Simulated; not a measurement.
Name a neutral molecule of C, F, S and H with HOMO energy (PBE/def2-TZVPP) between -5.45 and -5.15 eV and HOMO energy (B3LYP/def2-TZVPP) between -6.40 and -6.10 eV (PBE0-D4/def2-TZVP geometry).

`FC=C=S` (-5.42 eV, -6.37 eV); `F/C=C\S` (-5.39 eV, -6.32 eV); `F/C=C1\CS1` (-5.35 eV, -6.30 eV); `C/C=C(\F)SC` (-5.35 eV, -6.29 eV); `CC(C)(F)C=S` (-5.29 eV, -6.30 eV); `CC(=S)C(C)F` (-5.33 eV, -6.34 eV). Other molecules can fit too; these were computed, each in one conformer that needn't be the lowest.

B3LYP here is the variant with VWN-RPA as its local correlation; programs differ in this.

Wall times of runs on species here: PBE0-D4/def2-TZVP vibrational analysis (3 runs), 34 s to 2.7 min each. They ran on 2 threads of various AMD EPYC and Arm Neoverse processors. Shared hosts; development build.
